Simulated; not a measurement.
PBE against FCI for LiF. Each level is taken at its own relaxed geometries (where no basis is named, 6-31G; correlated levels with the program's default frozen cores; DFT functionals carry a dispersion term only where D3 is named).

The structure compared is the lowest at FCI among those that both levels reach and that pass the checks made (modes over 15 cm⁻¹, clear bonding, no singlet with degenerate open orbitals and, where defined, T1 under 0.022 for singlets or 0.03 for open shells and <S²> within 0.1 of the pure value). Its geometry at FCI:

```xyz
2

Li    -0.4077    -0.3494    -0.5829
F      0.4077     0.3494     0.5829
```
Charge 0, spin multiplicity 1.

| quantity | HF | PBE | PBE0 | MP2 | CCSD(T) | FCI | PBE − FCI |
|---|---|---|---|---|---|---|---|
| mean F–Li bond of the singlet (Å) | 1.571 | 1.580 | 1.570 | 1.585 | 1.585 | 1.585 | -0.005 |
| highest mode of the singlet (cm⁻¹) | 999 | 946 | 978 | 967 | 966 | 966 | -20 |

Singlets are restricted at MP2, CCSD(T), FCI. Singlets are unrestricted at HF, PBE, PBE0. FCI started from a stationary point reached with frozen-core CCSD(T)/6-31G. Multiplicity 3 is left out (a loose contact at FCI). Multiplicity 5 is left out (unconverged or unlike at the two levels, or too high above the lowest end found). 

Full CI is exact within this basis and frozen core, and small bases are far from the limit. Differences are taken before rounding.
MP2, CCSD(T), FCI: Frozen core orbitals: 1, fewer than the noble-gas cores hold.
FCI: Full CI is exact only within this basis and frozen core, and gives the lowest state of the symmetry of its starting determinant.
Bonds are judged by distance (1.2 times the sum of covalent radii, 1.32 for bridging hydrogen, 1.5 where pieces are held stiffly; atoms across a flat four-ring of two O, N, S or halogen bridges, and doubly bridged s-block atoms, are not joined).
